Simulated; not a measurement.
The input, for the program:

```yaml
crystal:
  periodic: [false, false, false]
  atoms:
    - {symbol: N, position_ang: [0.000000, 0.000000, 0.214667]}
    - {symbol: Mg, position_ang: [0.000000, 0.000000, -1.440333]}
    - {symbol: H, position_ang: [0.000000, 0.000000, 1.225667]}
basis:
  gaussian: {orbitals: 6-31G}
magnetization: {spin_polarized: true, initial_magnetization: 2}
hamiltonian: {xc: {name: revPBE}}
```

```sh
$ dft run in.yaml --threads 1 --pin off --events-out ev --progress --plain --max-ram 2393MiB
```

Q: Roughly how long does this take on 1 thread of Arm Neoverse V2, shared host, and how much host memory?

A: 0.81 s wall and 0.15 GiB.

```
301 factors; integrals over basis functions are off by at most 2.5e-4 eV
mean field evaluation 1: about -6938.8153 eV, gradient 3.5e1 eV
mean field evaluation 2: about -6883.7892 eV, gradient 7.9e1 eV
mean field evaluation 4: about -6944.7218 eV, gradient 2.6e0 eV
mean field evaluation 8: about -6944.7946 eV, gradient 5.9e-2 eV
mean field evaluation 16: about -6944.6984 eV, gradient 2.2e0 eV
mean field -6944.79467437 eV, -255.2164969321 hartree, gradient 4.0e-5 eV, S^2 2.001109; 1 other end points of the search recorded, 0 dependent functions left out
reference -6944.79471773 eV, -255.2164985256 hartree; 11, 9 occupied and 13, 15 virtual orbitals, 301 factors
Total energy: -6944.79471773 eV, -255.2164985256 hartree
```
